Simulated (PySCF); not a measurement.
## Static response to an electric field

Species: cyclobutanecarbaldehyde, C5H8O.
SMILES with atom numbers: `[O:1]=[CH:2][CH:3]1[CH2:4][CH2:5][CH2:6]1` (hydrogens: H7 on C2; H8 on C3; H9, H10 on C4; H11, H12 on C5; H13, H14 on C6)

Cartesian coordinates in Å at the GFN2-xTB, normal-mode sample at 600 K level; atoms count from 1:
```
atom  x, y, z in Å
O1     2.916    0.420   -0.242
C2     1.808    0.071   -0.468
C3     0.635    0.200    0.428
C4    -0.280   -1.058    0.464
C5    -1.426   -0.271   -0.193
C6    -0.559    1.046   -0.056
H7     1.611   -0.532   -1.510
H8     1.167    0.536    1.389
H9    -0.534   -1.243    1.535
H10    0.262   -1.991    0.130
H11   -1.552   -0.415   -1.242
H12   -2.388   -0.170    0.364
H13   -0.959    1.890    0.534
H14   -0.342    1.536   -1.103
```

Level: PBE0/def2-SVPD (PySCF), static field, nuclei fixed, core orbitals frozen in the response. The polarisability tensor in these axes (au):

```
x   72.56  2.40 -0.03
y    2.40 59.37  0.71
z   -0.03  0.71 57.69
```

Problem. Diagonalise the tensor; give its mean and Δα, where Δα² is half the sum of the squared differences of the eigenvalues.

Solution. Principal values 57.37, 59.26 and 72.99 au; mean 63.21 au = 9.37 Å³ = 10.42 × 10⁻⁴⁰ C²·m²/J; Δα = 14.77 au (23 % of the mean).

Problem. What is the dipole moment, and where does it point?

Solution. (-3.06, -0.50, 0.20) D, 3.11 D in size, pointing from the negative to the positive side. Measured along this direction, the outermost atoms are O1 at the negative end and H12 at the positive end.

Problem. Traceless (Buckingham) quadrupole moment about the centre of nuclear charge: eigenvalues?

Solution. -10.05, 4.96, 5.10 D·Å. The values depend on the origin, since the dipole doesn't vanish. The electronic extent ⟨r²⟩ about the same centre is 622 bohr², a root-mean-square distance of 1.95 Å for the 46 electrons.

Problem. Sum over states: ᾱ = Σ f/ω², ω in Eh. What share falls to these 5 lowest TDDFT singlets (eV, f)? 4.30, 0.0003; 6.67, 0.0015; 6.90, 0.0197; 7.05, 0.0174; 7.19, 0.0507.

Solution. They add up to 1.33 au, 2.1 % of the 63.21 au; the largest single term is 0.73 au, from the state at 7.19 eV. Terms in order: 0.01, 0.03, 0.31, 0.26, 0.73 au. Higher excitations give the rest. The strengths listed sum to 0.090.

Problem. Refractivity n − 1 of an ideal gas of it at 298.15 K and 1 atm, from the electronic α?

Solution. N = p/kT = 2.4615 × 10¹⁹ cm⁻³, so n − 1 = 2π × N × 9.37 × 10⁻²⁴ cm³ = 1449 × 10⁻⁶ at long wavelengths.

Problem. How large is μ²/3kT at 298 K beside α?

Solution. In Gaussian units μ²/3kT = 78.13 Å³ against 9.37 Å³, a ratio of 8.34; the Debye molar polarisation (4π/3)N_A(α + μ²/3kT) is 220.7 cm³/mol, leaving out the vibrational part.

This is a thermally displaced structure (GFN2-xTB, normal-mode sample at 600 K), isolated molecule.

Timing: the TDDFT PBE0/def2-SVPD run behind this (14 atoms in its input) took 21 s on one thread (processor not recorded).
